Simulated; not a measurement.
The input, for the program:

```yaml
crystal:
  periodic: [false, false, false]
  atoms:
    - {symbol: P, position_ang: [0.000000, 0.000000, 0.000000]}
    - {symbol: H, position_ang: [0.000000, 0.000000, 1.442600]}
basis:
  gaussian: {orbitals: cc-pVTZ-DK}
total_charge: -1
magnetization: {spin_polarized: false, initial_magnetization: 1}
correlation: {method: ccsd_t, electrons: outside_noble_gas}
accuracy: high
output: {forces: true}
```

```sh
$ dft run in.yaml --threads 1 --pin off --events-out ev --progress --plain --max-ram 2393MiB
```

Log:

```
621 factors; integrals over basis functions are off by at most 3.9e-9 eV
mean field evaluation 1: about -9308.1841 eV, gradient 1.0e1 eV
mean field evaluation 2: about -9308.1881 eV, gradient 1.0e1 eV
mean field evaluation 4: about -9308.6884 eV, gradient 8.7e-1 eV
mean field evaluation 8: about -9308.6941 eV, gradient 7.5e-4 eV
mean field evaluation 16: about -9308.6488 eV, gradient 3.4e0 eV
mean field evaluation 32: about -9308.6941 eV, gradient 1.9e-8 eV
mean field -9308.69408774 eV, -342.0881980649 hartree, gradient 1.9e-8 eV, S^2 0.750000; 2 other end points of the search recorded, 0 dependent functions left out
mean field evaluation 64: about -9308.8249 eV, gradient 5.1e-1 eV
5 core orbitals not correlated: weight in the atoms' cores, before any rotation towards them, 1.000 or more for the frozen orbitals, at most 0.000 for the correlated occupied ones
reference -9308.69408774 eV, -342.0881980649 hartree; 4, 3 occupied and 39, 40 virtual orbitals, 621 factors
second order -3.86827969 eV of doubles, -0.07361921 eV of singles
cycle   1  -4.39896944 eV  change   -4.6e-1 eV  update   5.2e-2
cycle   2  -4.54718690 eV  change   -1.5e-1 eV  update   1.6e-2
cycle   3  -4.55656075 eV  change   -9.4e-3 eV  update   3.8e-3
cycle   4  -4.55656754 eV  change   -6.8e-6 eV  update   1.0e-3
cycle   5  -4.55622421 eV  change    3.4e-4 eV  update   3.1e-4
cycle   6  -4.55627007 eV  change   -4.6e-5 eV  update   9.3e-5
cycle   7  -4.55627438 eV  change   -4.3e-6 eV  update   3.0e-5
cycle   8  -4.55627422 eV  change    1.7e-7 eV  update   9.6e-6
cycle   9  -4.55627365 eV  change    5.7e-7 eV  update   2.5e-6
cycle  10  -4.55627419 eV  change   -5.4e-7 eV  update   6.8e-7
cycle  11  -4.55627423 eV  change   -3.7e-8 eV  update   2.3e-7
cycle  12  -4.55627423 eV  change  -1.9e-10 eV  update   7.8e-8
cycle  13  -4.55627418 eV  change    4.4e-8 eV  update   3.2e-8
cycle  14  -4.55627417 eV  change    1.0e-8 eV  update   1.9e-8
cycle  15  -4.55627417 eV  change    4.7e-9 eV  update   1.3e-8
cycle  16  -4.55627419 eV  change   -1.9e-8 eV  update   5.9e-8
cycle  17  -4.55627420 eV  change   -1.0e-8 eV  update   1.8e-8
cycle  18  -4.55627420 eV  change   -1.8e-9 eV  update   4.0e-9
cycle  19  -4.55627420 eV  change  -7.5e-10 eV  update   1.2e-9
cycle  20  -4.55627420 eV  change  -1.7e-10 eV  update  3.5e-10
perturbative correction -0.17347942 eV, -0.0063752512 hartree
the calculation of the forces begins
Total energy: -9313.42384136 eV, -342.2620133045 hartree
Relativity: scalar
Atom 0 at     0.000000     0.000000     0.000000 Å, force    -0.000000    -0.000000    -0.058871 eV/Å
Atom 1 at     0.000000     0.000000     1.442600 Å, force     0.000000     0.000000     0.058871 eV/Å
Dipole moment:     0.000000     0.000000     0.055985 e Å
```

Forces (eV/Å):
```
P    0.000  0.000 -0.059
H    0.000  0.000  0.059
```

Ran on 1 thread of Arm Neoverse N1, shared host: 7.5 s wall, 0.19 GiB peak host memory.
